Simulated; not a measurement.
Band gap (eV) of solids drawn from the class of sulfides, selenides and tellurides, at two levels: PBE (PAW), and PBEsol (plane waves, PAW).

PBE values are at the measured cell, PBEsol values at the measured cell.

```csv
solid,PBE,PBEsol
rock-salt MgS,2.79,2.70
chalcopyrite CuGaSe2,0.24,0.16
"GaS (P6₃/mmc, No. 194)",1.58,?
"SnSe (Pnma, No. 62)",0.56,0.50
"GeSe (Pnma, No. 62)",0.68,0.63
"HgS (P3₂21, No. 154)",1.41,1.34
```

Estimate the withheld PBEsol value from the other rows.

One way: carry over the typical difference. The differences PBEsol − PBE of the other rows, in order: -0.09, -0.08, -0.07, -0.06, -0.05; median -0.07. GaS (P6₃/mmc, No. 194): 1.58 + (-0.07) = 1.51 eV; the run gives 1.46 eV. The differences spread from -0.09 to -0.05, so such an estimate is rough. GaS (P6₃/mmc, No. 194) lies outside that spread.

Over all 6 rows PBEsol is the larger in 0.

Database compounds that came out metallic weren't drawn.

The program's runs of these crystals have no spin polarisation.

Levels without +SOC have no spin–orbit coupling; where heavier elements are present it shifts gaps, mostly down, and can invert bands. Density-functional gaps are differences of (generalised) Kohn–Sham levels. The program's density-functional and Hartree–Fock values are scalar-relativistic unless marked +SOC, with PAW data made under PBE.
